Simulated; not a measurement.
2H MoSe₂, treated with r²SCAN (plane waves, PAW).

**Question.** What does this level give for the interlayer binding energy, layer repeat distance and gap between the layers?

**Answer.** 
interlayer binding energy: 5.2 meV/Å²
layer repeat distance: 6.821 Å
gap between the layers: 3.513 Å

Note: the cell comes from a level without a dispersion term, which matters for the spacing of layers, chains or molecules; the cell has widely spaced layers and the level no dispersion term, so their spacing and the moduli can rest on weak binding.

Spin–orbit coupling is not included.

The computed numbers hold no vibrational or temperature effects.

It cost around 7 core-minutes (rough) of CPU time.
